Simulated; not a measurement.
1T (CdI2-type) PbI2, treated with r²SCAN+rVV10 (plane waves, PAW).

Rigid layers of the crystal as relaxed at this level are moved apart or together:

```tsv
run	k mesh	layer repeat (Å)	energy against free layers (meV/Å²)	gap on the mesh (eV)
1	12×12×6	6.68	-9.33	2.367
2	12×12×6	6.83	-10.63	2.455
3	12×12×6	6.98	-11.16	2.541
4	12×12×6	7.18	-11.08	2.650
5	12×12×6	7.48	-10.00	2.772
6	12×12×4	7.98	-7.46	2.834
7	12×12×4	8.98	-3.67	2.908
8	12×12×4	10.98	-1.17	2.958
```

The lowest energy of these points lies at a layer repeat of 6.98 Å.

Spin–orbit coupling is not included.
